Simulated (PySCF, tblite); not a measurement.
**H12N3O+, an ion with solvent molecules as drawn: NMR shifts, interaction energy, spin-spin couplings and core binding energies**

Wanted: the NMR shifts, interaction energy, spin-spin couplings and core binding energies for `[OH3+]` with 3 × `N`.

Computed with tblite 0.8.0 and PySCF 2.14.0; each step states its level. No surroundings beyond the atoms listed, unless a continuum is named. Atoms count from 0, parts from 1.

## 1. Starting point

16 atoms, charge 1, multiplicity 1; geometry: parts in contact. Parts: 1 = atoms 0–3, `[OH3+]`, charge 1; 2 = atoms 4–7, `N`, charge 0; 3 = atoms 8–11, `N`, charge 0; 4 = atoms 12–15, `N`, charge 0. In the given geometry H1 has moved to N4 of another part (1.08 Å), so values for the parts refer to these atom groups.

## 2. Docking the parts with GFN2-xTB

The job: settings as JSON, then the geometry in Å.

```
{"job": {"kind": "dock", "xc": "GFN2-xTB", "basis": "xTB"}, "charge": 1, "multiplicity": 1, "parts": [{"atoms": "0-3", "charge": 1, "multiplicity": 1}, {"atoms": "4-7", "charge": 0, "multiplicity": 1}, {"atoms": "8-11", "charge": 0, "multiplicity": 1}, {"atoms": "12-15", "charge": 0, "multiplicity": 1}]}
O     -0.014029     0.372561    -0.191374
H     -1.323389    -0.329327    -0.532815
H      0.030925     1.315519     0.139924
H      0.762890    -0.105864     0.106367
N     -2.162316    -0.931891    -0.854630
H     -2.174507    -1.814770    -0.344598
H     -3.009652    -0.404818    -0.641465
H     -2.069390    -1.169022    -1.879939
N      0.063656     2.863752     0.744750
H     -0.689580     3.108724     1.380708
H      0.938700     2.974442     1.246888
H      0.044636     3.563332     0.007900
N     -1.569321    -2.059579    -3.598827
H     -0.969460    -1.387729    -4.079439
H     -1.018321    -2.893397    -3.394505
H     -2.189838    -2.374669    -4.338717
```

Level: GFN2-xTB search for minima from random contacts, gas phase.

Command:

```bash
OMP_NUM_THREADS=1 python cluster_run.py task.json out
```

One launch serves the whole session: the jobs run in the order shown.

What it wrote:

```text
step      E/eV     max force
  0    -503.47773    0.380
  1    -503.48769    0.343
  2    -503.51197    0.294
  3    -503.52454    0.340
  4    -503.53903    0.349
  5    -503.55533    0.367
  6    -503.58782    0.619
  7    -503.63904    0.906
  8    -503.68236    0.731
  9    -503.72218    0.385
 10    -503.73658    0.285
 11    -503.74364    0.260
 12    -503.75089    0.251
 13    -503.75506    0.125
 14    -503.75676    0.092
 15    -503.75788    0.091
 16    -503.75969    0.133
 17    -503.76195    0.140
 18    -503.76387    0.095
 19    -503.76529    0.119
 20    -503.76668    0.115
 21    -503.76792    0.106
 22    -503.76871    0.068
 23    -503.76913    0.047
 24    -503.76948    0.051
 25    -503.76999    0.070
 26    -503.77061    0.079
 27    -503.77108    0.060
 28    -503.77135    0.032
 29    -503.77155    0.040
 30    -503.77174    0.043
 31    -503.77195    0.037
 32    -503.77216    0.040
 33    -503.77236    0.040
 34    -503.77257    0.040
 35    -503.77276    0.042
 36    -503.77288    0.031
 37    -503.77295    0.019
 38    -503.77299    0.014

distinct minima (kcal/mol above the one taken): 0.00 0.42 -4.64 -1.27
by PBE0-D3(BJ)/def2-SVP single points: 0.00 0.60 0.60 3.86
binding energy -91.862 kcal/mol
```

Hardware: 1 thread of Intel Xeon Platinum 8488C, shared host.

Along the way: (not every step is listed)

```
step  energy from step 0 (eV)  largest force (eV/Å)
   0                   0.0000                0.3800
   1                  -0.0100                0.3422
   2                  -0.0342                0.2944
   3                  -0.0468                0.3402
   4                  -0.0613                0.3491
   5                  -0.0776                0.3664
   6                  -0.1101                0.6187
   7                  -0.1613                0.9057
   8                  -0.2046                0.7306
  10                  -0.2588                0.2860
  12                  -0.2732                0.2513
  14                  -0.2790                0.0923
  16                  -0.2820                0.1332
  18                  -0.2861                0.0951
  20                  -0.2889                0.1149
  22                  -0.2910                0.0683
  24                  -0.2917                0.0511
  26                  -0.2929                0.0789
  28                  -0.2936                0.0324
  30                  -0.2940                0.0425
  32                  -0.2944                0.0399
  33                  -0.2946                0.0397
  34                  -0.2948                0.0396
  35                  -0.2950                0.0413
  36                  -0.2951                0.0314
  37                  -0.2952                0.0183
  38                  -0.2953                0.0136
```

Close pairs (by a distance rule), those that changed most:

```
   bond  before (Å)  after (Å)  change (Å)
  N4–H7       1.056      1.110      +0.054
  H1–N4       1.082      1.069      -0.013
N12–H13       1.021      1.015      -0.006
N12–H14       1.020      1.015      -0.005
  N4–H6       1.020      1.017      -0.003
  O0–H2       1.000      1.003      +0.002
 N8–H11       1.016      1.014      -0.002
  N4–H5       1.020      1.017      -0.002
```

The start already departs from the parts as drawn, at O0–H1, H1–N4.

Contacts between the parts in the structure taken on (a selection, picked against the atoms' radii; other short pairs can be missing):

```
   atoms  distance (Å)  kind (by distance and angle)  angle (°)
 H1···N4          1.07              bonding distance          –
H7···N12          1.53                 hydrogen bond        179
 H2···N8          1.66                 hydrogen bond        176
```

Minima and a leading contact of each: 0.00 kcal/mol, H1···N4 1.07 Å (bond); 0.42 kcal/mol, H3···N4 1.06 Å (bond); -4.64 kcal/mol, H3···N4 1.03 Å (bond); -1.27 kcal/mol, H2···N4 1.02 Å (bond).

## 3. Optimising the geometry at PBE0-D3(BJ)/def2-SVPD

The job: settings as JSON, then the geometry in Å.

```
{"job": {"xc": "PBE0", "basis": "def2-SVPD", "d3": "d3bj", "grid": 2, "kind": "geom", "shake": 0.01}, "charge": 1, "multiplicity": 1, "parts": [{"atoms": "0-3", "charge": 1, "multiplicity": 1}, {"atoms": "4-7", "charge": 0, "multiplicity": 1}, {"atoms": "8-11", "charge": 0, "multiplicity": 1}, {"atoms": "12-15", "charge": 0, "multiplicity": 1}]}
O     -0.000935     0.353664    -0.247473
H     -1.279542    -0.450396    -0.664696
H     -0.052443     1.312760     0.100036
H      0.780434    -0.046401     0.126004
N     -2.108134    -1.039068    -0.999681
H     -2.258615    -1.792519    -0.337451
H     -2.926943    -0.448427    -1.015468
H     -1.864216    -1.421196    -2.007337
N      0.060308     2.854374     0.766091
H     -0.689271     3.086032     1.397003
H      0.926041     2.970874     1.257053
H      0.055171     3.533809     0.005051
N     -1.579262    -1.948940    -3.403672
H     -1.012801    -1.283192    -3.905728
H     -1.021987    -2.832083    -3.348092
H     -2.388254    -2.133341    -3.929268
```

What it wrote:

```text
step   0  E = -246.09707843  max force = 0.039720
step   1  E = -246.10207694  max force = 0.005712
step   2  E = -246.10214468  max force = 0.005362
step   3  E = -246.10240338  max force = 0.002512
step   4  E = -246.10242539  max force = 0.000795
step   5  E = -246.10244371  max force = 0.000300
step   6  E = -246.10244770  max force = 0.000233
optimisation converged
```

It took 76 s on 1 thread of Intel Xeon Platinum 8488C, shared host; peak memory 0.81 GiB.

Along the way:

```
step  energy from step 0 (eV)  largest force component (eV/Å)
   0                   0.0000                          2.0425
   1                  -0.1360                          0.2937
   2                  -0.1379                          0.2757
   3                  -0.1449                          0.1292
   4                  -0.1455                          0.0409
   5                  -0.1460                          0.0154
   6                  -0.1461                          0.0120
```

Close pairs (by a distance rule), those that changed most:

```
   bond  before (Å)  after (Å)  change (Å)
N12–H15       0.982      1.019      +0.037
N12–H14       1.046      1.019      -0.027
  N4–H7       1.105      1.081      -0.024
 N8–H10       1.002      1.018      +0.016
  N8–H9       1.007      1.018      +0.011
N12–H13       1.008      1.019      +0.011
  N4–H6       1.010      1.020      +0.010
  O0–H2       1.021      1.011      -0.010
```

The next job starts from the end point, and lists it.

```
                         at the end point                value
  point group (found at 0.08 Å tolerance)                   C1
rotational constants (GHz, main isotopes)  8.638, 1.090, 1.046
```

Contacts at the end point (a selection, picked against the atoms' radii; other short pairs can be missing):

```
   atoms  distance (Å)  kind (by distance and angle)  angle (°)
 H1···N4          1.07              bonding distance          –
 H2···N8          1.68                 hydrogen bond        179
H7···N12          1.70                 hydrogen bond        179
```

Against the parts relaxed at this level the binding energy is -107.0 kcal/mol, without counterpoise. A hydrogen has moved between the parts, so this holds the energy of that transfer.

## 4. NMR shieldings: PBE0/pcSseg-1

The job: settings as JSON, then the geometry in Å.

```
{"job": {"kind": "nmr", "xc": "PBE0", "basis": "pcSseg-1"}, "charge": 1, "multiplicity": 1, "parts": [{"atoms": "0-3", "charge": 1, "multiplicity": 1}, {"atoms": "4-7", "charge": 0, "multiplicity": 1}, {"atoms": "8-11", "charge": 0, "multiplicity": 1}, {"atoms": "12-15", "charge": 0, "multiplicity": 1}]}
O     -0.058169     0.348615    -0.084822
H     -1.266716    -0.507746    -0.594258
H     -0.026274     1.304567     0.243582
H      0.798936    -0.042903     0.102569
N     -2.087147    -1.094680    -0.957228
H     -2.229518    -1.894453    -0.340335
H     -2.937155    -0.531149    -0.944826
H     -1.894791    -1.437663    -1.963718
N      0.062515     2.888974     0.797859
H     -0.693628     3.135776     1.433428
H      0.928298     3.056649     1.307310
H      0.040370     3.569051     0.040390
N     -1.560074    -1.950012    -3.551131
H     -1.017581    -1.254407    -4.061377
H     -1.016959    -2.811757    -3.582595
H     -2.396374    -2.122588    -4.107300
```

Method: GIAO PBE0/pcSseg-1 NMR shielding, non-relativistic, gas phase.

What it wrote:

```text
coarse grid: 11712 points
cycle   1  E = -246.1146665486  dE =  8.555e-03  |g| = 7.243e-01  |ddm| = 2.833e+00
cycle   2  E = -246.0475730120  dE =  6.709e-02  |g| = 9.536e-01  |ddm| = 9.949e-01
cycle   3  E = -246.2095371146  dE = -1.620e-01  |g| = 6.000e-02  |ddm| = 5.981e-01
cycle   4  E = -246.2099887029  dE = -4.516e-04  |g| = 3.247e-02  |ddm| = 4.738e-02
cycle   5  E = -246.2101908280  dE = -2.021e-04  |g| = 3.716e-03  |ddm| = 1.879e-02
cycle   6  E = -246.2101932397  dE = -2.412e-06  |g| = 1.361e-03  |ddm| = 2.885e-03
final grid: 108648 points
cycle   7  E = -246.2250784441  dE = -3.820e-05  |g| = 1.109e-02  |ddm| = 1.607e-02
cycle   8  E = -246.2250602599  dE =  1.818e-05  |g| = 1.484e-02  |ddm| = 1.452e-02
cycle   9  E = -246.2251026217  dE = -4.236e-05  |g| = 7.839e-04  |ddm| = 8.288e-03
cycle  10  E = -246.2251027255  dE = -1.038e-07  |g| = 1.483e-04  |ddm| = 4.914e-04
cycle  11  E = -246.2251027290  dE = -3.507e-09  |g| = 3.547e-05  |ddm| = 9.432e-05
cycle  12  E = -246.2251027292  dE = -2.230e-10  |g| = 1.288e-05  |ddm| = 2.608e-05
converged SCF energy = -246.2251027292

GIAO shielding tensors (ppm)
atom      isotropic    diamagn.    paramagn.     s11        s22        s33       span
  0 O      300.724     391.317     -90.593    246.803    307.100    348.269    101.466
  1 H       18.447      26.800      -8.353      5.326      5.973     44.043     38.718
  2 H       20.074      26.323      -6.249      5.300      6.774     48.148     42.848
  3 H       30.109      33.777      -3.668     22.800     25.269     42.258     19.458
  4 N      218.281     318.514    -100.232    209.708    216.678    228.458     18.750
  5 H       28.711      29.425      -0.714     23.741     24.454     37.938     14.197
  6 H       28.737      28.625       0.112     23.763     24.722     37.727     13.964
  7 H       17.529      21.781      -4.251      4.411      5.343     42.834     38.424
  8 N      247.782     314.695     -66.913    233.559    254.541    255.245     21.686
  9 H       30.303      28.991       1.312     24.769     25.570     40.571     15.801
 10 H       30.308      29.059       1.249     24.822     25.371     40.733     15.911
 11 H       30.272      28.739       1.533     24.698     25.545     40.572     15.874
 12 N      244.483     313.261     -68.779    234.201    248.997    250.250     16.050
 13 H       30.072      29.081       0.991     24.542     25.654     40.019     15.477
 14 H       30.080      27.658       2.422     24.632     25.273     40.335     15.703
 15 H       30.079      24.649       5.429     24.652     24.953     40.632     15.980

== part 1 alone, relaxed ==
coarse grid: 2952 points
cycle   1  E = -76.5775835526  dE =  3.703e-01  |g| = 3.164e-01  |ddm| = 1.391e+00
cycle   2  E = -76.5802947400  dE = -2.711e-03  |g| = 3.031e-01  |ddm| = 2.794e-01
cycle   3  E = -76.5943879397  dE = -1.409e-02  |g| = 4.908e-02  |ddm| = 1.364e-01
cycle   4  E = -76.5947710830  dE = -3.831e-04  |g| = 3.707e-03  |ddm| = 1.994e-02
cycle   5  E = -76.5947730652  dE = -1.982e-06  |g| = 2.252e-04  |ddm| = 1.589e-03
final grid: 27328 points
cycle   6  E = -76.6075912340  dE = -9.586e-06  |g| = 1.397e-03  |ddm| = 5.587e-03
cycle   7  E = -76.6075911563  dE =  7.773e-08  |g| = 1.501e-03  |ddm| = 1.075e-03
cycle   8  E = -76.6075915041  dE = -3.478e-07  |g| = 1.348e-04  |ddm| = 6.312e-04
cycle   9  E = -76.6075915070  dE = -2.912e-09  |g| = 1.106e-05  |ddm| = 5.411e-05
cycle  10  E = -76.6075915070  dE = -2.146e-11  |g| = 1.325e-06  |ddm| = 6.347e-06
converged SCF energy = -76.6075915070

GIAO shielding tensors (ppm)
atom      isotropic    diamagn.    paramagn.     s11        s22        s33       span
  0 O      299.666     380.720     -81.054    266.197    316.397    316.404     50.207
  1 H       23.854      24.650      -0.796     16.719     17.388     37.455     20.735
  2 H       23.854      24.650      -0.797     16.719     17.387     37.454     20.735
  3 H       23.854      24.650      -0.796     16.719     17.388     37.455     20.735

== part 2 alone, relaxed ==
coarse grid: 2928 points
cycle   1  E = -56.4479082171  dE = -8.799e-02  |g| = 3.692e-01  |ddm| = 1.416e+00
cycle   2  E = -56.4341684647  dE =  1.374e-02  |g| = 4.560e-01  |ddm| = 4.923e-01
cycle   3  E = -56.4773295223  dE = -4.316e-02  |g| = 1.822e-02  |ddm| = 2.710e-01
cycle   4  E = -56.4773897189  dE = -6.020e-05  |g| = 2.263e-03  |ddm| = 1.104e-02
cycle   5  E = -56.4773906393  dE = -9.204e-07  |g| = 1.489e-04  |ddm| = 1.346e-03
final grid: 27112 points
cycle   6  E = -56.4793229627  dE = -4.459e-06  |g| = 5.670e-03  |ddm| = 7.640e-03
cycle   7  E = -56.4793189422  dE =  4.020e-06  |g| = 7.284e-03  |ddm| = 7.180e-03
cycle   8  E = -56.4793294917  dE = -1.055e-05  |g| = 5.994e-05  |ddm| = 3.987e-03
cycle   9  E = -56.4793294926  dE = -9.046e-10  |g| = 1.484e-05  |ddm| = 5.018e-05
converged SCF energy = -56.4793294926

GIAO shielding tensors (ppm)
atom      isotropic    diamagn.    paramagn.     s11        s22        s33       span
  0 N      266.590     312.339     -45.750    227.503    286.132    286.134     58.631
  1 H       31.637      30.684       0.953     25.877     26.684     42.349     16.471
  2 H       31.637      30.683       0.954     25.877     26.684     42.349     16.471
  3 H       31.637      30.681       0.956     25.877     26.684     42.349     16.471
```

Run time: 11 s. Hardware: 1 thread of Intel Xeon Platinum 8488C, shared host; peak memory 0.62 GiB.

No reference compound was run at this level, so shieldings alone are listed. Each atom is listed at this fixed geometry, with no averaging over motion; a spectrum would average atoms that exchange fast.

```
atoms  σ (ppm)
   H7    17.53
   H1    18.45
   H2    20.07
   H5    28.71
   H6    28.74
  H13    30.07
  H15    30.08
  H14    30.08
   H3    30.11
  H11    30.27
   H9    30.30
  H10    30.31
   O0    300.7
   N4    218.3
  N12    244.5
   N8    247.8
```

Charges from the same density, by scheme (e):

```
atoms  Mulliken    IAO  Hirshfeld  ESP fit
   O0     -0.52  -0.71      -0.28    -1.15
   N4     -0.28  -0.51      -0.08    -1.05
   N8     -0.51  -0.66      -0.20    -0.81
  N12     -0.51  -0.68      -0.21    -0.98
```

(Continued in part 2 of 4.)
